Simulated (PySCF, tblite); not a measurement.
# C₂H₂O₂: changes of charge, part 3 of 3

tblite 0.8.0 and PySCF 2.14.0. Atoms count from 0.

### Step 27. Single point (C₂H₂O₂): M06-L/aug-cc-pVDZ

Geometry: PBE0-D3(BJ)/def2-SVP, that of another charge or spin state.

What the job is given:

```
{"job": {"kind": "sp", "xc": "M06-L", "basis": "aug-cc-pVDZ", "grid": 4}, "charge": 0, "multiplicity": 1}
O      0.946888    -1.294438    -0.781925
C      0.508772    -0.493744     0.079409
C     -0.504197     0.496281    -0.109649
O     -0.942333     1.297009     0.751691
H      0.907940    -0.497724     1.136915
H     -0.903366     0.500264    -1.167144
```

What it wrote:

```text
coarse grid: 25664 points
cycle   1  E = -227.6348787362  dE =  5.633e-01  |g| = 9.405e-01  |ddm| = 5.479e+00
cycle   2  E = -226.2946363364  dE =  1.340e+00  |g| = 2.673e+00  |ddm| = 4.008e+00
cycle   3  E = -227.8133216784  dE = -1.519e+00  |g| = 1.033e-01  |ddm| = 3.115e+00
cycle   4  E = -227.8145792885  dE = -1.258e-03  |g| = 7.385e-02  |ddm| = 3.688e-01
cycle   5  E = -227.8160241604  dE = -1.445e-03  |g| = 6.956e-03  |ddm| = 1.666e-01
cycle   6  E = -227.8160350573  dE = -1.090e-05  |g| = 9.802e-04  |ddm| = 1.900e-02
cycle   7  E = -227.8160344485  dE =  6.088e-07  |g| = 1.972e-03  |ddm| = 3.519e-03
final grid: 145152 points
cycle   8  E = -227.8148757731  dE =  4.653e-06  |g| = 7.416e-03  |ddm| = 4.458e-02
cycle   9  E = -227.8147586578  dE =  1.171e-04  |g| = 2.438e-02  |ddm| = 3.378e-02
cycle  10  E = -227.8148874140  dE = -1.288e-04  |g| = 1.392e-03  |ddm| = 2.587e-02
cycle  11  E = -227.8148877932  dE = -3.793e-07  |g| = 5.686e-04  |ddm| = 2.402e-03
cycle  12  E = -227.8148878555  dE = -6.230e-08  |g| = 1.623e-04  |ddm| = 8.419e-04
cycle  13  E = -227.8148878614  dE = -5.907e-09  |g| = 1.026e-05  |ddm| = 2.736e-04
converged SCF energy = -227.8148878614
```

It took 13 s on 1 thread of Arm Neoverse V1, shared host; peak memory 0.46 GiB.

### Step 28. Single point (C₂H₂O₂− (doublet), O=C[CH][O-]): M06-L/aug-cc-pVDZ

Geometry: PBE0-D3(BJ)/def2-SVP.

Settings changed since step 27:

```diff
@@ -1,2 +1,2 @@
-{"job": {"kind": "sp", "xc": "M06-L", "basis": "aug-cc-pVDZ", "grid": 4}, "charge": 0, "multiplicity": 1}
+{"job": {"kind": "sp", "xc": "M06-L", "basis": "aug-cc-pVDZ", "grid": 4}, "charge": -1, "multiplicity": 2}
 O      0.946888    -1.294438    -0.781925
```

What it wrote:

```text
final grid: 145152 points
cycle   1  E = -227.5693441325  dE =  2.610e-01  |g| = 6.184e-01  |ddm| = 3.015e+01
cycle   2  E = -227.4290867305  dE =  1.403e-01  |g| = 9.817e-01  |ddm| = 3.022e+01
cycle   3  E = -227.8375771060  dE = -4.085e-01  |g| = 2.365e-01  |ddm| = 1.386e+00
cycle   4  E = -227.8615609062  dE = -2.398e-02  |g| = 1.454e-01  |ddm| = 4.638e-01
cycle   5  E = -227.8709053015  dE = -9.344e-03  |g| = 2.594e-02  |ddm| = 4.136e-01
cycle   6  E = -227.8714131463  dE = -5.078e-04  |g| = 3.129e-03  |ddm| = 2.339e-01
cycle   7  E = -227.8714261586  dE = -1.301e-05  |g| = 1.233e-03  |ddm| = 3.720e-02
cycle   8  E = -227.8714265999  dE = -4.413e-07  |g| = 1.441e-03  |ddm| = 1.332e-02
cycle   9  E = -227.8714274651  dE = -8.652e-07  |g| = 4.761e-04  |ddm| = 3.309e-03
cycle  10  E = -227.8714275867  dE = -1.216e-07  |g| = 5.896e-05  |ddm| = 1.621e-03
cycle  11  E = -227.8714275895  dE = -2.815e-09  |g| = 2.534e-05  |ddm| = 5.561e-04
converged SCF energy = -227.8714275895
```

Wall time 28 s (1 thread of Arm Neoverse V1, shared host); peak memory 0.46 GiB.

### Step 29. Changes of charge: M06-L/aug-cc-pVDZ

This step combines the energies above: geometries from PBE0-D3(BJ)/def2-SVP, zero-point and thermal terms from PBE0-D3(BJ)/def2-SVP.

What the job is given:

```
{"job": {"kind": "rx", "dirs": [1, -1], "geom": {"xc": "PBE0", "basis": "def2-SVP", "d3": "d3bj", "grid": 1}, "hess": 1, "level": {"xc": "M06-L", "basis": "aug-cc-pVDZ", "grid": 4}}, "charge": 0, "multiplicity": 1}
O      0.886667    -1.236386    -0.819084
C      0.541955    -0.525349     0.083272
C     -0.539927     0.526710    -0.097674
O     -0.885254     1.237167     0.804908
H      0.972171    -0.570381     1.114785
H     -0.969641     0.572206    -1.129378
```

Output (the driver's rows laid out field by field):

```text
ionisation and electron attachment, M06-L/aug-cc-pVDZ // PBE0-D3(BJ)/def2-SVP

row 1
  change                  oxidation
  charge                  1
  multiplicity            2
  vertical_ev             10.0742
  vertical_s2             0.755
  formula                 C2H2O2
  smiles                  O=CC=[O+]
  kept                    yes
  pieces                  1
  point_group             C2
  adiabatic_electronic_ev 9.8562
  adiabatic_ev            9.7832
  free_energy_ev          9.743
  s2                      0.755
  bonds_moved             1 2 1.52 1.733; 2 3 1.199 1.159; 0 1 1.199 1.159
  spin_on                 0 O 0.354; 3 O 0.354; 4 H 0.091; 5 H 0.091
  charge_moved            0 O 0.275; 3 O 0.275; 5 H 0.145; 4 H 0.145
  vertical_back_ev        9.2271
  relaxation_parent_ev    0.629
  relaxation_ion_ev       0.2181
  reorganisation_ev       0.8471

row 2
  change                  reduction
  charge                  -1
  multiplicity            2
  vertical_ev             0.7397
  vertical_s2             0.755
  formula                 C2H2O2
  smiles                  O=C[CH][O-]
  kept                    yes
  pieces                  1
  point_group             C2h
  adiabatic_electronic_ev 1.2013
  adiabatic_ev            1.2444
  free_energy_ev          1.2516
  s2                      0.755
  bonds_moved             1 2 1.52 1.429; 2 3 1.199 1.255; 0 1 1.199 1.255; 1 4 1.119 1.13
  spin_on                 3 O 0.306; 0 O 0.306; 2 C 0.209; 1 C 0.209
  charge_moved            0 O -0.249; 3 O -0.249; 2 C -0.167; 1 C -0.167
  vertical_back_ev        1.5385
  relaxation_parent_ev    0.3372
  relaxation_ion_ev       0.4616
  reorganisation_ev       0.7988
```

Run time: 2.3 min. Hardware: 1 thread of Arm Neoverse V1, shared host; peak memory 0.46 GiB.

Energy taken up on oxidation, or given off on reduction (eV; adiabatic with zero-point energy):

```tsv
change	product	vertical	adiabatic	free energy	reorganisation	⟨S²⟩
oxidation (multiplicity 2)	O=CC=[O+]	10.07	9.78	9.74	0.85	0.76
reduction (multiplicity 2)	O=C[CH][O-]	0.74	1.24	1.25	0.80	0.76
```

On oxidation to multiplicity 2 charge changes most on O0 (+0.28 e), O3 (+0.28 e), H5 (+0.14 e); the spin sits on O0 (0.35), O3 (0.35), H4 (0.09); the bond C1–C2 goes from 1.520 to 1.733 Å.

On reduction to multiplicity 2 charge changes most on O0 (-0.25 e), O3 (-0.25 e), C2 (-0.17 e); the spin sits on O3 (0.31), O0 (0.31), C2 (0.21); the bond C1–C2 goes from 1.520 to 1.429 Å.

### Step 30. Single point (C2H2O2+ (doublet)): CAM-B3LYP-D3(BJ)/def2-SVP

Geometry: PBE0-D3(BJ)/def2-SVP, that of another charge or spin state.

What the job is given:

```
{"job": {"kind": "sp", "xc": "CAM-B3LYP", "basis": "def2-SVP", "d3": "d3bj", "grid": 2}, "charge": 1, "multiplicity": 2}
O      0.886667    -1.236386    -0.819084
C      0.541955    -0.525349     0.083272
C     -0.539927     0.526710    -0.097674
O     -0.885254     1.237167     0.804908
H      0.972171    -0.570381     1.114785
H     -0.969641     0.572206    -1.129378
```

What it wrote:

```text
coarse grid: 5584 points
cycle   1  E = -226.8313190133  dE =  1.141e+00  |g| = 7.763e-01  |ddm| = 1.891e+00
cycle   2  E = -226.1034026348  dE =  7.279e-01  |g| = 1.633e+00  |ddm| = 1.611e+00
cycle   3  E = -227.1161901526  dE = -1.013e+00  |g| = 7.889e-02  |ddm| = 1.040e+00
cycle   4  E = -227.1190760322  dE = -2.886e-03  |g| = 2.699e-02  |ddm| = 8.282e-02
cycle   5  E = -227.1194764643  dE = -4.004e-04  |g| = 8.144e-03  |ddm| = 2.849e-02
cycle   6  E = -227.1195853264  dE = -1.089e-04  |g| = 2.621e-03  |ddm| = 1.985e-02
cycle   7  E = -227.1196068125  dE = -2.149e-05  |g| = 1.290e-03  |ddm| = 7.898e-03
cycle   8  E = -227.1196126182  dE = -5.806e-06  |g| = 1.139e-03  |ddm| = 4.377e-03
final grid: 55576 points
cycle   9  E = -227.1716229459  dE = -8.799e-06  |g| = 2.763e-03  |ddm| = 7.278e-03
cycle  10  E = -227.1716101830  dE =  1.276e-05  |g| = 6.473e-03  |ddm| = 6.155e-03
cycle  11  E = -227.1716265336  dE = -1.635e-05  |g| = 4.766e-04  |ddm| = 4.349e-03
cycle  12  E = -227.1716267182  dE = -1.846e-07  |g| = 3.714e-04  |ddm| = 5.194e-04
cycle  13  E = -227.1716269813  dE = -2.631e-07  |g| = 1.379e-04  |ddm| = 7.601e-04
cycle  14  E = -227.1716270761  dE = -9.472e-08  |g| = 4.556e-05  |ddm| = 6.654e-04
cycle  15  E = -227.1716270822  dE = -6.150e-09  |g| = 8.448e-06  |ddm| = 1.831e-04
converged SCF energy = -227.1716270822
```

Run time: 2.4 s. Hardware: 1 thread of Arm Neoverse V1, shared host.

Energy -227.171627 Eh. This run belongs to a set with a faulty input, which the set's summary names.

### Step 31. Single point (C₂H₂O₂): CAM-B3LYP-D3(BJ)/def2-SVP

Geometry: PBE0-D3(BJ)/def2-SVP, that of another charge or spin state.

What the job is given:

```
{"job": {"kind": "sp", "xc": "CAM-B3LYP", "basis": "def2-SVP", "d3": "d3bj", "grid": 2}, "charge": 0, "multiplicity": 1}
O      0.997122    -1.181979    -0.802253
C      0.766033    -0.437230     0.055616
C     -0.632291     0.569061    -0.131732
O     -1.321122     0.688142     0.793089
H      1.273207    -0.258021     1.035803
H     -0.715869     0.969251    -1.172381
```

What it wrote:

```text
coarse grid: 5584 points
cycle   1  E = -227.2526710279  dE =  6.936e-01  |g| = 1.059e+00  |ddm| = 2.710e+00
cycle   2  E = -226.8053210941  dE =  4.473e-01  |g| = 1.918e+00  |ddm| = 1.990e+00
cycle   3  E = -227.4810201757  dE = -6.757e-01  |g| = 4.797e-02  |ddm| = 1.280e+00
cycle   4  E = -227.4815727466  dE = -5.526e-04  |g| = 2.036e-02  |ddm| = 7.308e-02
cycle   5  E = -227.4816855757  dE = -1.128e-04  |g| = 5.896e-03  |ddm| = 2.486e-02
cycle   6  E = -227.4816969485  dE = -1.137e-05  |g| = 1.364e-03  |ddm| = 1.049e-02
cycle   7  E = -227.4816981672  dE = -1.219e-06  |g| = 2.691e-04  |ddm| = 4.075e-03
final grid: 55576 points
cycle   8  E = -227.5348284541  dE = -1.006e-05  |g| = 2.467e-03  |ddm| = 9.985e-03
cycle   9  E = -227.5348268128  dE =  1.641e-06  |g| = 4.050e-03  |ddm| = 3.918e-03
cycle  10  E = -227.5348297545  dE = -2.942e-06  |g| = 1.413e-04  |ddm| = 2.403e-03
cycle  11  E = -227.5348297641  dE = -9.673e-09  |g| = 7.292e-05  |ddm| = 2.760e-04
converged SCF energy = -227.5348297641
```

Run time: 1 s. Hardware: 1 thread of Arm Neoverse V1, shared host.

Energy -227.534830 Eh. This run belongs to a set with a faulty input, which the set's summary names.

### Step 32. Single point (C₂H₂O₂+ (doublet), O=CC=[O+]): CAM-B3LYP-D3(BJ)/def2-SVP

Geometry: PBE0-D3(BJ)/def2-SVP.

What the job is given:

```
{"job": {"kind": "sp", "xc": "CAM-B3LYP", "basis": "def2-SVP", "d3": "d3bj", "grid": 2}, "charge": 1, "multiplicity": 2}
O      0.997122    -1.181979    -0.802253
C      0.766033    -0.437230     0.055616
C     -0.632291     0.569061    -0.131732
O     -1.321122     0.688142     0.793089
H      1.273207    -0.258021     1.035803
H     -0.715869     0.969251    -1.172381
```

What it wrote:

```text
final grid: 55576 points
cycle   1  E = -227.1726755523  dE = -1.806e-02  |g| = 1.908e-01  |ddm| = 4.266e-01
cycle   2  E = -227.1628611295  dE =  9.814e-03  |g| = 2.574e-01  |ddm| = 2.756e-01
cycle   3  E = -227.1855292076  dE = -2.267e-02  |g| = 4.926e-02  |ddm| = 1.656e-01
cycle   4  E = -227.1865952456  dE = -1.066e-03  |g| = 4.328e-03  |ddm| = 3.747e-02
cycle   5  E = -227.1866394156  dE = -4.417e-05  |g| = 1.798e-03  |ddm| = 1.409e-02
cycle   6  E = -227.1866483278  dE = -8.912e-06  |g| = 7.835e-04  |ddm| = 5.088e-03
cycle   7  E = -227.1866508632  dE = -2.535e-06  |g| = 4.097e-04  |ddm| = 3.044e-03
cycle   8  E = -227.1866511063  dE = -2.431e-07  |g| = 3.858e-04  |ddm| = 8.380e-04
cycle   9  E = -227.1866512320  dE = -1.257e-07  |g| = 8.047e-05  |ddm| = 5.269e-04
cycle  10  E = -227.1866512486  dE = -1.660e-08  |g| = 2.469e-05  |ddm| = 2.412e-04
cycle  11  E = -227.1866512499  dE = -1.308e-09  |g| = 6.725e-06  |ddm| = 6.611e-05
converged SCF energy = -227.1866512499
```

Run time: 2.7 s. Hardware: 1 thread of Arm Neoverse V1, shared host.

Energy -227.186651 Eh. This run belongs to a set with a faulty input, which the set's summary names.

### Step 33. Single point (C2H2O2− (doublet)): CAM-B3LYP-D3(BJ)/def2-SVP

Geometry: PBE0-D3(BJ)/def2-SVP, that of another charge or spin state.

What the job is given:

```
{"job": {"kind": "sp", "xc": "CAM-B3LYP", "basis": "def2-SVP", "d3": "d3bj", "grid": 2}, "charge": -1, "multiplicity": 2}
O      0.886667    -1.236386    -0.819084
C      0.541955    -0.525349     0.083272
C     -0.539927     0.526710    -0.097674
O     -0.885254     1.237167     0.804908
H      0.972171    -0.570381     1.114785
H     -0.969641     0.572206    -1.129378
```

What it wrote:

```text
coarse grid: 5584 points
cycle   1  E = -227.2853923942  dE =  6.872e-01  |g| = 7.725e-01  |ddm| = 1.955e+00
cycle   2  E = -227.0393531703  dE =  2.460e-01  |g| = 1.149e+00  |ddm| = 1.957e+00
cycle   3  E = -227.5173092048  dE = -4.780e-01  |g| = 6.006e-02  |ddm| = 1.174e+00
cycle   4  E = -227.5193485726  dE = -2.039e-03  |g| = 2.664e-02  |ddm| = 9.407e-02
cycle   5  E = -227.5198513700  dE = -5.028e-04  |g| = 7.901e-03  |ddm| = 3.653e-02
cycle   6  E = -227.5199660094  dE = -1.146e-04  |g| = 2.909e-03  |ddm| = 1.999e-02
cycle   7  E = -227.5199885548  dE = -2.255e-05  |g| = 3.987e-04  |ddm| = 1.178e-02
cycle   8  E = -227.5199888886  dE = -3.338e-07  |g| = 8.569e-05  |ddm| = 1.513e-03
final grid: 55576 points
cycle   9  E = -227.5719331752  dE = -9.474e-06  |g| = 1.024e-03  |ddm| = 6.704e-03
cycle  10  E = -227.5719329998  dE =  1.753e-07  |g| = 1.397e-03  |ddm| = 1.776e-03
cycle  11  E = -227.5719337108  dE = -7.109e-07  |g| = 1.085e-04  |ddm| = 1.043e-03
cycle  12  E = -227.5719337309  dE = -2.015e-08  |g| = 6.541e-05  |ddm| = 2.310e-04
cycle  13  E = -227.5719337364  dE = -5.413e-09  |g| = 2.733e-05  |ddm| = 1.330e-04
converged SCF energy = -227.5719337364
```

Wall time 2.1 s (1 thread of Arm Neoverse V1, shared host).

Energy -227.571934 Eh. This run belongs to a set with a faulty input, which the set's summary names.

### Step 34. Single point (C2H2O2): CAM-B3LYP-D3(BJ)/def2-SVP

Geometry: PBE0-D3(BJ)/def2-SVP, that of another charge or spin state.

What the job is given:

```
{"job": {"kind": "sp", "xc": "CAM-B3LYP", "basis": "def2-SVP", "d3": "d3bj", "grid": 2}, "charge": 0, "multiplicity": 1}
O      0.946888    -1.294438    -0.781925
C      0.508772    -0.493744     0.079409
C     -0.504197     0.496281    -0.109649
O     -0.942333     1.297009     0.751691
H      0.907940    -0.497724     1.136915
H     -0.903366     0.500264    -1.167144
```

What it wrote:

```text
coarse grid: 5584 points
cycle   1  E = -227.2252923066  dE =  6.250e-01  |g| = 1.109e+00  |ddm| = 2.665e+00
cycle   2  E = -226.5655760253  dE =  6.597e-01  |g| = 2.200e+00  |ddm| = 2.690e+00
cycle   3  E = -227.4903909404  dE = -9.248e-01  |g| = 7.487e-02  |ddm| = 1.806e+00
cycle   4  E = -227.4914305203  dE = -1.040e-03  |g| = 2.785e-02  |ddm| = 9.860e-02
cycle   5  E = -227.4916017351  dE = -1.712e-04  |g| = 8.232e-03  |ddm| = 3.154e-02
cycle   6  E = -227.4916170709  dE = -1.534e-05  |g| = 2.016e-03  |ddm| = 1.436e-02
cycle   7  E = -227.4916182044  dE = -1.134e-06  |g| = 2.174e-04  |ddm| = 4.783e-03
final grid: 55576 points
cycle   8  E = -227.5423670941  dE = -9.509e-06  |g| = 1.381e-03  |ddm| = 8.653e-03
cycle   9  E = -227.5423666435  dE =  4.506e-07  |g| = 2.128e-03  |ddm| = 2.299e-03
cycle  10  E = -227.5423675178  dE = -8.743e-07  |g| = 2.086e-04  |ddm| = 1.604e-03
cycle  11  E = -227.5423675272  dE = -9.383e-09  |g| = 6.240e-05  |ddm| = 1.984e-04
converged SCF energy = -227.5423675272
```

Run time: 1.1 s. Hardware: 1 thread of Arm Neoverse V1, shared host.

Energy -227.542368 Eh. This run belongs to a set with a faulty input, which the set's summary names.

### Step 35. Single point (C₂H₂O₂− (doublet), O=C[CH][O-]): CAM-B3LYP-D3(BJ)/def2-SVP

Geometry: PBE0-D3(BJ)/def2-SVP.

What the job is given:

```
{"job": {"kind": "sp", "xc": "CAM-B3LYP", "basis": "def2-SVP", "d3": "d3bj", "grid": 2}, "charge": -1, "multiplicity": 2}
O      0.946888    -1.294438    -0.781925
C      0.508772    -0.493744     0.079409
C     -0.504197     0.496281    -0.109649
O     -0.942333     1.297009     0.751691
H      0.907940    -0.497724     1.136915
H     -0.903366     0.500264    -1.167144
```

What it wrote:

```text
final grid: 55576 points
cycle   1  E = -227.5710962208  dE = -1.769e-02  |g| = 1.957e-01  |ddm| = 6.569e-01
cycle   2  E = -227.5762150631  dE = -5.119e-03  |g| = 1.710e-01  |ddm| = 3.811e-01
cycle   3  E = -227.5869862518  dE = -1.077e-02  |g| = 3.927e-02  |ddm| = 1.846e-01
cycle   4  E = -227.5876134814  dE = -6.272e-04  |g| = 4.582e-03  |ddm| = 3.255e-02
cycle   5  E = -227.5876730623  dE = -5.958e-05  |g| = 1.593e-03  |ddm| = 1.598e-02
cycle   6  E = -227.5876786024  dE = -5.540e-06  |g| = 4.298e-04  |ddm| = 5.579e-03
cycle   7  E = -227.5876788932  dE = -2.908e-07  |g| = 6.327e-05  |ddm| = 1.505e-03
cycle   8  E = -227.5876788996  dE = -6.447e-09  |g| = 2.940e-05  |ddm| = 2.463e-04
converged SCF energy = -227.5876788996
```

It took 2.2 s on 1 thread of Arm Neoverse V1, shared host.

Energy -227.587679 Eh. This run belongs to a set with a faulty input, which the set's summary names.

### Step 36. Changes of charge: CAM-B3LYP-D3(BJ)/ma-def2-TZVP

This step combines the energies above: geometries from PBE0-D3(BJ)/def2-SVP, zero-point and thermal terms from PBE0-D3(BJ)/def2-SVP.

What the job is given:

```
{"job": {"kind": "rx", "dirs": [1, -1], "geom": {"xc": "PBE0", "basis": "def2-SVP", "d3": "d3bj", "grid": 1}, "hess": 1, "level": {"xc": "CAM-B3LYP", "basis": "ma-def2-TZVP", "d3": "d3bj", "basis_products": "def2-SVP"}}, "charge": 0, "multiplicity": 1}
O      0.886667    -1.236386    -0.819084
C      0.541955    -0.525349     0.083272
C     -0.539927     0.526710    -0.097674
O     -0.885254     1.237167     0.804908
H      0.972171    -0.570381     1.114785
H     -0.969641     0.572206    -1.129378
```

Output (the driver's rows laid out field by field):

```text
ionisation and electron attachment, CAM-B3LYP-D3(BJ)/ma-def2-TZVP // PBE0-D3(BJ)/def2-SVP

row 1
  change                  oxidation
  charge                  1
  multiplicity            2
  vertical_ev             17.9422
  vertical_s2             0.76
  formula                 C2H2O2
  smiles                  O=CC=[O+]
  kept                    yes
  pieces                  1
  point_group             C2
  adiabatic_electronic_ev 17.5334
  adiabatic_ev            17.4605
  free_energy_ev          17.4202
  s2                      0.761
  bonds_moved             1 2 1.52 1.733; 2 3 1.199 1.159; 0 1 1.199 1.159
  spin_on                 0 O 0.37; 3 O 0.37; 4 H 0.085; 5 H 0.085
  charge_moved            0 O 0.298; 3 O 0.298; 5 H 0.131; 4 H 0.131
  vertical_back_ev        9.4744
  relaxation_parent_ev    8.059
  relaxation_ion_ev       0.4088
  reorganisation_ev       8.4678

row 2
  change                  reduction
  charge                  -1
  multiplicity            2
  vertical_ev             -7.0493
  vertical_s2             0.759
  formula                 C2H2O2
  smiles                  O=C[CH][O-]
  kept                    yes
  pieces                  1
  point_group             C2h
  adiabatic_electronic_ev -6.6209
  adiabatic_ev            -6.5778
  free_energy_ev          -6.5706
  s2                      0.763
  bonds_moved             1 2 1.52 1.429; 2 3 1.199 1.255; 0 1 1.199 1.255; 1 4 1.119 1.13
  spin_on                 3 O 0.336; 0 O 0.336; 2 C 0.173; 1 C 0.172
  charge_moved            3 O -0.216; 0 O -0.216; 2 C -0.179; 1 C -0.179
  vertical_back_ev        1.233
  relaxation_parent_ev    7.8539
  relaxation_ion_ev       0.4284
  reorganisation_ev       8.2823
```

Run time: 16 s. Hardware: 1 thread of Arm Neoverse V1, shared host.

**Diagnosis.** The input is at fault (the products take a smaller basis than the parent), so its values are no properties of the molecule.

### Step 37. Outcome

This closing draws on all 3 parts.

| quantity | value |
| --- | --- |
| strongest single infrared mode (GFN2-xTB) | 1782 cm⁻¹, 242 km/mol |
| zero-point energy (GFN2-xTB) | 22.1 kcal/mol |
| point group | C2h |
| rotational constants (main isotopes) | 56.02, 4.81, 4.43 GHz |
| ionisation energy (CAM-B3LYP-D3(BJ)/ma-def2-TZVP) | vertical 10.69 eV, adiabatic 10.14 eV |
| electron affinity (CAM-B3LYP-D3(BJ)/ma-def2-TZVP) | vertical 0.93 eV, adiabatic 1.37 eV |
| ionisation energy (M06-L/aug-cc-pVDZ) | vertical 10.07 eV, adiabatic 9.78 eV |
| electron affinity (M06-L/aug-cc-pVDZ) | vertical 0.74 eV, adiabatic 1.24 eV |
| runs | 0 failed, 1 ended on unsound input |

All 12 modes are real, so the xTB geometry is a minimum. The strongest single mode, at 1782 cm⁻¹, is spread over several atoms, C2, C1, O3, O0 among them. Unscaled tight-binding wavenumbers are off by several per cent, some by more. Its intensities can rank the bands wrongly. The optimisation took 6 steps and gained 0.014 eV; among the close pairs (by a distance rule), C2–H5 changed most, from 1.104 to 1.119 Å (PBE0/def2-SVP). At CAM-B3LYP-D3(BJ)/ma-def2-TZVP, relaxation with the zero-point term after oxidation moves the energy taken up from 10.69 eV (vertical) to 10.14 eV (adiabatic, with zero-point energy). At CAM-B3LYP-D3(BJ)/ma-def2-TZVP, relaxation with the zero-point term after reduction moves the energy given off from 0.93 eV (vertical) to 1.37 eV (adiabatic, with zero-point energy).
